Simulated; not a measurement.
Molecular dynamics of C2H4OS

The input (input.yaml):

```yaml
crystal:
  periodic: [false, false, false]
  atoms:
    - { symbol: S, position_ang: [-1.660146, 0.64822, -0.564748] }
    - { symbol: C, position_ang: [0.118157, 0.441021, -0.401594] }
    - { symbol: C, position_ang: [0.824621, -0.83528, -0.148217] }
    - { symbol: O, position_ang: [0.578802, 0.517138, 1.003744] }
    - { symbol: H, position_ang: [-1.991451, -0.502313, 0.088637] }
    - { symbol: H, position_ang: [0.594819, 1.204336, -1.049926] }
    - { symbol: H, position_ang: [1.538844, 0.072673, 0.820975] }
    - { symbol: H, position_ang: [0.088554, -1.602995, 0.195329] }
basis:
  gaussian: { orbitals: def2-SVP }
hamiltonian:
  xc: pbe
  dispersion: d4
md:
  timestep: 0.5
  n_steps: 200
  ensemble: nve
  temperature: 100.0
  initial_velocities: maxwell_boltzmann
  seed: 10403
```

Command:

```bash
$ dft run input.yaml --threads 1 --pin off --max-ram 2048MiB --backend cpu --events-out ev --progress --plain --runs-dir out
```

It starts at the highest image of a converged band, a first-order saddle point between two minima.

Output, in part (one step line in 4, the closing report, with atoms numbered from 0):

```
md step     0: t =     0.00 fs  T =   100.0 K  F+E_penalty+E_count = -15001.03609556 eV  E_kin = 0.077556 eV  conserved = -15000.95853956 eV  (29 SCF iters)
md step     4: t =     2.00 fs  T =    83.5 K  F+E_penalty+E_count = -15001.02308041 eV  E_kin = 0.064727 eV  conserved = -15000.95835381 eV  (33 SCF iters)
md step     8: t =     4.00 fs  T =    75.6 K  F+E_penalty+E_count = -15001.01699076 eV  E_kin = 0.058641 eV  conserved = -15000.95834998 eV  (33 SCF iters)
md step    12: t =     6.00 fs  T =    79.8 K  F+E_penalty+E_count = -15001.02039516 eV  E_kin = 0.061912 eV  conserved = -15000.95848330 eV  (33 SCF iters)
md step    16: t =     8.00 fs  T =    71.1 K  F+E_penalty+E_count = -15001.01339455 eV  E_kin = 0.055123 eV  conserved = -15000.95827169 eV  (33 SCF iters)
md step    20: t =    10.00 fs  T =    96.0 K  F+E_penalty+E_count = -15001.03279309 eV  E_kin = 0.074428 eV  conserved = -15000.95836501 eV  (33 SCF iters)
md step    24: t =    12.00 fs  T =   136.2 K  F+E_penalty+E_count = -15001.06409913 eV  E_kin = 0.105631 eV  conserved = -15000.95846818 eV  (33 SCF iters)
md step    28: t =    14.00 fs  T =   168.3 K  F+E_penalty+E_count = -15001.08887269 eV  E_kin = 0.130525 eV  conserved = -15000.95834769 eV  (33 SCF iters)
md step    32: t =    16.00 fs  T =   216.9 K  F+E_penalty+E_count = -15001.12666908 eV  E_kin = 0.168189 eV  conserved = -15000.95848055 eV  (33 SCF iters)
md step    36: t =    18.00 fs  T =   252.3 K  F+E_penalty+E_count = -15001.15415162 eV  E_kin = 0.195682 eV  conserved = -15000.95846913 eV  (30 SCF iters)
md step    40: t =    20.00 fs  T =   266.7 K  F+E_penalty+E_count = -15001.16535694 eV  E_kin = 0.206843 eV  conserved = -15000.95851362 eV  (32 SCF iters)
md step    44: t =    22.00 fs  T =   257.2 K  F+E_penalty+E_count = -15001.15800205 eV  E_kin = 0.199503 eV  conserved = -15000.95849870 eV  (33 SCF iters)
md step    48: t =    24.00 fs  T =   237.1 K  F+E_penalty+E_count = -15001.14229709 eV  E_kin = 0.183847 eV  conserved = -15000.95844994 eV  (33 SCF iters)
md step    52: t =    26.00 fs  T =   216.7 K  F+E_penalty+E_count = -15001.12659161 eV  E_kin = 0.168067 eV  conserved = -15000.95852478 eV  (33 SCF iters)
md step    56: t =    28.00 fs  T =   176.1 K  F+E_penalty+E_count = -15001.09501953 eV  E_kin = 0.136601 eV  conserved = -15000.95841864 eV  (33 SCF iters)
md step    60: t =    30.00 fs  T =   135.9 K  F+E_penalty+E_count = -15001.06375620 eV  E_kin = 0.105376 eV  conserved = -15000.95838038 eV  (33 SCF iters)
md step    64: t =    32.00 fs  T =   112.5 K  F+E_penalty+E_count = -15001.04568792 eV  E_kin = 0.087278 eV  conserved = -15000.95841036 eV  (33 SCF iters)
md step    68: t =    34.00 fs  T =    98.2 K  F+E_penalty+E_count = -15001.03458036 eV  E_kin = 0.076132 eV  conserved = -15000.95844794 eV  (33 SCF iters)
md step    72: t =    36.00 fs  T =    86.7 K  F+E_penalty+E_count = -15001.02559635 eV  E_kin = 0.067278 eV  conserved = -15000.95831804 eV  (33 SCF iters)
md step    76: t =    38.00 fs  T =   104.4 K  F+E_penalty+E_count = -15001.03943292 eV  E_kin = 0.080965 eV  conserved = -15000.95846792 eV  (33 SCF iters)
md step    80: t =    40.00 fs  T =   118.6 K  F+E_penalty+E_count = -15001.05045667 eV  E_kin = 0.092009 eV  conserved = -15000.95844804 eV  (33 SCF iters)
md step    84: t =    42.00 fs  T =   135.7 K  F+E_penalty+E_count = -15001.06353870 eV  E_kin = 0.105224 eV  conserved = -15000.95831445 eV  (33 SCF iters)
md step    88: t =    44.00 fs  T =   182.0 K  F+E_penalty+E_count = -15001.09968123 eV  E_kin = 0.141133 eV  conserved = -15000.95854800 eV  (32 SCF iters)
md step    92: t =    46.00 fs  T =   205.9 K  F+E_penalty+E_count = -15001.11810148 eV  E_kin = 0.159680 eV  conserved = -15000.95842184 eV  (28 SCF iters)
md step    96: t =    48.00 fs  T =   224.6 K  F+E_penalty+E_count = -15001.13260430 eV  E_kin = 0.174158 eV  conserved = -15000.95844641 eV  (32 SCF iters)
md step   100: t =    50.00 fs  T =   237.9 K  F+E_penalty+E_count = -15001.14305858 eV  E_kin = 0.184539 eV  conserved = -15000.95851910 eV  (32 SCF iters)
md step   104: t =    52.00 fs  T =   229.6 K  F+E_penalty+E_count = -15001.13658873 eV  E_kin = 0.178097 eV  conserved = -15000.95849181 eV  (31 SCF iters)
md step   108: t =    54.00 fs  T =   206.5 K  F+E_penalty+E_count = -15001.11856595 eV  E_kin = 0.160127 eV  conserved = -15000.95843925 eV  (32 SCF iters)
md step   112: t =    56.00 fs  T =   180.0 K  F+E_penalty+E_count = -15001.09805423 eV  E_kin = 0.139580 eV  conserved = -15000.95847405 eV  (33 SCF iters)
md step   116: t =    58.00 fs  T =   140.8 K  F+E_penalty+E_count = -15001.06763118 eV  E_kin = 0.109177 eV  conserved = -15000.95845397 eV  (32 SCF iters)
md step   120: t =    60.00 fs  T =    99.2 K  F+E_penalty+E_count = -15001.03522177 eV  E_kin = 0.076898 eV  conserved = -15000.95832331 eV  (32 SCF iters)
md step   124: t =    62.00 fs  T =    85.3 K  F+E_penalty+E_count = -15001.02454226 eV  E_kin = 0.066117 eV  conserved = -15000.95842524 eV  (33 SCF iters)
md step   128: t =    64.00 fs  T =    81.1 K  F+E_penalty+E_count = -15001.02126153 eV  E_kin = 0.062899 eV  conserved = -15000.95836290 eV  (29 SCF iters)
md step   132: t =    66.00 fs  T =    94.7 K  F+E_penalty+E_count = -15001.03189038 eV  E_kin = 0.073468 eV  conserved = -15000.95842264 eV  (33 SCF iters)
md step   136: t =    68.00 fs  T =   114.9 K  F+E_penalty+E_count = -15001.04755062 eV  E_kin = 0.089136 eV  conserved = -15000.95841470 eV  (32 SCF iters)
md step   140: t =    70.00 fs  T =   139.4 K  F+E_penalty+E_count = -15001.06657703 eV  E_kin = 0.108144 eV  conserved = -15000.95843340 eV  (32 SCF iters)
md step   144: t =    72.00 fs  T =   160.4 K  F+E_penalty+E_count = -15001.08289929 eV  E_kin = 0.124403 eV  conserved = -15000.95849671 eV  (32 SCF iters)
md step   148: t =    74.00 fs  T =   169.0 K  F+E_penalty+E_count = -15001.08941305 eV  E_kin = 0.131080 eV  conserved = -15000.95833312 eV  (33 SCF iters)
md step   152: t =    76.00 fs  T =   196.7 K  F+E_penalty+E_count = -15001.11107945 eV  E_kin = 0.152582 eV  conserved = -15000.95849775 eV  (33 SCF iters)
md step   156: t =    78.00 fs  T =   213.6 K  F+E_penalty+E_count = -15001.12411029 eV  E_kin = 0.165650 eV  conserved = -15000.95845998 eV  (33 SCF iters)
md step   160: t =    80.00 fs  T =   226.1 K  F+E_penalty+E_count = -15001.13377450 eV  E_kin = 0.175352 eV  conserved = -15000.95842230 eV  (33 SCF iters)
md step   164: t =    82.00 fs  T =   241.4 K  F+E_penalty+E_count = -15001.14573183 eV  E_kin = 0.187186 eV  conserved = -15000.95854590 eV  (33 SCF iters)
md step   168: t =    84.00 fs  T =   225.6 K  F+E_penalty+E_count = -15001.13353709 eV  E_kin = 0.174996 eV  conserved = -15000.95854071 eV  (33 SCF iters)
md step   172: t =    86.00 fs  T =   179.1 K  F+E_penalty+E_count = -15001.09734374 eV  E_kin = 0.138908 eV  conserved = -15000.95843590 eV  (33 SCF iters)
md step   176: t =    88.00 fs  T =   133.9 K  F+E_penalty+E_count = -15001.06223899 eV  E_kin = 0.103831 eV  conserved = -15000.95840770 eV  (32 SCF iters)
md step   180: t =    90.00 fs  T =   100.1 K  F+E_penalty+E_count = -15001.03610733 eV  E_kin = 0.077657 eV  conserved = -15000.95845013 eV  (32 SCF iters)
md step   184: t =    92.00 fs  T =    75.6 K  F+E_penalty+E_count = -15001.01692451 eV  E_kin = 0.058650 eV  conserved = -15000.95827462 eV  (30 SCF iters)
md step   188: t =    94.00 fs  T =    97.1 K  F+E_penalty+E_count = -15001.03371056 eV  E_kin = 0.075279 eV  conserved = -15000.95843134 eV  (32 SCF iters)
md step   192: t =    96.00 fs  T =   131.6 K  F+E_penalty+E_count = -15001.06055493 eV  E_kin = 0.102084 eV  conserved = -15000.95847079 eV  (33 SCF iters)
md step   196: t =    98.00 fs  T =   163.3 K  F+E_penalty+E_count = -15001.08512565 eV  E_kin = 0.126680 eV  conserved = -15000.95844580 eV  (33 SCF iters)
md step   200: t =   100.00 fs  T =   195.5 K  F+E_penalty+E_count = -15001.11009299 eV  E_kin = 0.151587 eV  conserved = -15000.95850614 eV  (30 SCF iters)
Total energy: -15001.11011712 eV, -551.2806286865 hartree
Atom 0 at    -1.646839     0.648866    -0.568209 Å, force    -1.136117     0.146875     0.143646 eV/Å
Atom 1 at     0.083361     0.449948    -0.406990 Å, force     0.659089    -0.750594    -0.433108 eV/Å
Atom 2 at     0.792181    -0.834079    -0.135334 Å, force    -0.089467     0.059554    -0.071420 eV/Å
Atom 3 at     0.615636     0.444710     0.987321 Å, force     0.049086     0.485200     0.666691 eV/Å
Atom 4 at    -2.004958    -0.523236     0.074243 Å, force     0.205355     0.344529    -0.268589 eV/Å
Atom 5 at     0.588844     1.249655    -1.003331 Å, force    -0.158352    -0.224588     0.004449 eV/Å
Atom 6 at     1.465262     0.932652     0.948063 Å, force     0.135795    -0.159498     0.150061 eV/Å
Atom 7 at    -0.025091    -1.479012     0.317578 Å, force     0.334610     0.098522    -0.191730 eV/Å
Dipole moment:    -0.068089     0.413186     0.175619 e Å
```

The run went to its last step. The conserved energy stayed within 0.037 meV per atom of its start (net change 0.0042 meV per atom), so the integration is sound. The system heated up, since it started high on the potential surface and ran downhill. A run of 0.1 ps of so small a system gives no equilibrium averages. The orbitals stay closed-shell, which can raise the energy where a bond breaks towards radicals; this wasn't checked here.

The step under study would form O4–H7 and break C3–H7. These pairs go: O4–H7 1.07 → 0.98 Å, C3–H7 1.51 → 2.18 Å. In the last frame they stand as after the step (other bonds may differ from the relaxed reactants and products). It ends as one piece, C2H4OS. Pairs count as bonded within 1.25 times the sum of covalent radii (0.12 Å more for H–H).

Last frame:

```xyz
8
Properties=species:S:1:pos:R:3
S -1.647 0.649 -0.568
C 0.083 0.450 -0.407
C 0.792 -0.834 -0.135
O 0.616 0.445 0.987
H -2.005 -0.523 0.074
H 0.589 1.250 -1.003
H 1.465 0.933 0.948
H -0.025 -1.479 0.318
```

Run time: 6 min on 1 thread of Arm Neoverse V2, with other jobs on the host, peak memory 0.25 GiB.
